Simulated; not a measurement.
1T (CdI2-type) HfSe₂ was calculated with PBE (plane waves, PAW).

Run with plane-wave cutoff 520 eV, 12×12×6 k mesh (along the axes of the cell as run), Fermi–Dirac smearing 0.01 eV, scalar-relativistic PAW data made under PBE.

The cell is scaled about its equilibrium volume:

Shape and atoms are relaxed at each volume.

| V (Å³/atom) | P (GPa) | direct gap at Γ (eV) | smallest gap on the k mesh (eV) | c (Å) |
|---|---|---|---|---|
| 27.706 | 0.19 | 1.475 | 0.521 | 6.760 |
| 28.283 | 0.08 | 1.480 | 0.541 | 6.891 |
| 28.860 | 0.00 | 1.484 | 0.558 | 7.023 |
| 29.438 | -0.03 | 1.487 | 0.574 | 7.158 |
| 30.015 | -0.06 | 1.489 | 0.582 | 7.297 |

The fundamental gap (0.56 eV at the equilibrium volume, with added k points) lies elsewhere than Γ–Γ.

Note: for a layered or molecular solid the relaxed cell lies over 5 % above the published volume, where the minimum can be shallow; the cell comes from a level without a dispersion term, which matters for the spacing of layers, chains or molecules; the bulk modulus comes from volumes at which shape and atoms were relaxed.

Spin–orbit coupling is not included.

The program is an electronic-structure code.
